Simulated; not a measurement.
System: fcc Co (high-temperature phase). Method: LDA (PAW).

Settings: plane-wave cutoff 500 eV, 28×28×20 k mesh (along the axes of the cell as run), Fermi–Dirac smearing 0.1 eV, no spin polarisation, no spin polarisation, scalar-relativistic PAW data made under PBE.

Computed at the level's own relaxed cell.

Task: What does this level give for the volume per atom and equilibrium lattice constant a?

Result: 
* **volume per atom**: 9.61 Å³/atom
* **equilibrium lattice constant a**: 3.375 Å

The run finds no gap.

Note: the volume lies 14 % below that of the published cell.
